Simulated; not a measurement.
Relaxing SrGaSi

Method: DFT PBE, scalar-relativistic, plane waves, PAW. Cutoff 420 eV, Γ-centred k mesh, Gaussian smearing, no spin polarisation in the final step.

The start puts SrGaSi on the sites of a reported TbTiSi cell (P4/nmm, No. 129), with Ga in place of Tb, Sr in place of Ti, at a guessed volume.

```yaml
crystal:
  lattice:
    - [4.28584, 0.00000, 0.00000]
    - [0.00000, 4.28584, 0.00000]
    - [0.00000, 0.00000, 8.06640]
  atoms:
    - { symbol: Sr, position: [0.00000, 0.00000, 0.00000] }
    - { symbol: Sr, position: [0.50000, 0.50000, 0.00000] }
    - { symbol: Ga, position: [0.50000, 0.00000, 0.65190] }
    - { symbol: Ga, position: [0.00000, 0.50000, 0.34810] }
    - { symbol: Si, position: [0.50000, 0.00000, 0.23240] }
    - { symbol: Si, position: [0.00000, 0.50000, 0.76760] }
```

Cell and atoms relax at zero pressure; the relaxation can't lower the symmetry of the start. After a coarse first stage the cell is made exact in the group found at 0.06 Å.

Energies over the elements count from the elements' standard structures at the same level, with no empirical corrections.

Q: Describe the relaxed structure.

A: It keeps P4/nmm (No. 129). Conventional cell: a = 4.775 Å, c = 6.916 Å. Sr has 4 Si at 3.18 Å, 4 Sr at 3.38 Å and 4 Ga at 3.39 Å; Ga has 1 Si at 2.41 Å; Si has 1 Ga at 2.41 Å.

```xyz
6
Lattice="4.7751 0.0000 0.0000 0.0000 4.7751 0.0000 0.0000 0.0000 6.9155" Properties=species:S:1:pos:R:3 pbc="T T T"
Sr    0.0000    0.0000    0.0000
Sr    2.3875    2.3875    0.0000
Ga    2.3875    0.0000    4.5084
Ga    0.0000    2.3875    2.4071
Si    2.3875    0.0000    2.1023
Si    0.0000    2.3875    4.8132
```

Q: What are its volume, energy, density and gap?

A: The volume per atom is 26.28 Å³ and the density is 3.91 g/cm³. The energy over the elements is 0.08 eV/atom and the gap on the 8×8×6 mesh is 0 eV (a metal).

The final run used a 8×8×6 mesh on its 6-atom cell and 0.10 eV smearing. The k mesh leaves about 4 meV/atom of noise in metals. Symmetry constrained the relaxation, so the result can be a saddle point.

Cost: 4 runs of about 2.5 core-minutes in all, on Arm Neoverse V2 (shared hosts).